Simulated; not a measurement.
Input file:

```yaml
crystal:
  periodic: [false, false, false]
  atoms:
    - {symbol: As, position_ang: [0.000000, -0.028104, 0.000000]}
    - {symbol: H, position_ang: [0.000000, 1.044500, -1.085896]}
    - {symbol: H, position_ang: [0.000000, 1.044492, 1.085904]}
basis:
  gaussian: {orbitals: STO-3G, fitting: {mean_field: def2-universal-jkfit}}
magnetization: {spin_polarized: false, initial_magnetization: 3}
hamiltonian: {xc: hf}
scf: {lower_state_search: off}
output: {forces: true, orbitals: {seedname: orbitals}}
```

```sh
$ dft run in.yaml --threads 1 --pin off --events-out ev --progress --plain --max-ram 2393MiB
```

Output:

```
these checks for a lower state are left out or cut short: stability, starts, cluster_reference, orbital_swaps, neighbouring_geometries, increment
302 factors; integrals over basis functions are off by at most 1.7e-2 eV
mean field evaluation 1: about -60139.6112 eV, gradient 2.5e0 eV
mean field evaluation 2: about -60139.7038 eV, gradient 5.5e-1 eV
mean field evaluation 4: about -60139.7092 eV, gradient 5.1e-5 eV
mean field -60139.70919279 eV, -2210.0935486762 hartree, gradient 1.8e-6 eV, S^2 3.750000; 0 other end points of the search recorded, 0 dependent functions left out
the calculation of the forces begins
reference -60139.70919279 eV, -2210.0935486762 hartree; 19, 16 occupied and 1, 4 virtual orbitals, 302 factors
Total energy: -60139.70919279 eV, -2210.0935486762 hartree
Atom 0 at     0.000000    -0.028104     0.000000 Å, force    -0.000000    -6.251928    -0.000023 eV/Å
Atom 1 at     0.000000     1.044500    -1.085896 Å, force    -0.000000     3.125969    -1.248657 eV/Å
Atom 2 at     0.000000     1.044492     1.085904 Å, force     0.000000     3.125959     1.248681 eV/Å
Dipole moment:     0.000000    -0.345978    -0.000001 e Å
Checks for a lower state left out: stability, starts, cluster_reference, orbital_swaps, neighbouring_geometries, increment
```

Forces (eV/Å):
```
As   0.000 -6.252  0.000
H    0.000  3.126 -1.249
H    0.000  3.126  1.249
```

Ran on 1 thread of Arm Neoverse V1, shared host: 0.09 s wall, 0.06 GiB peak host memory.
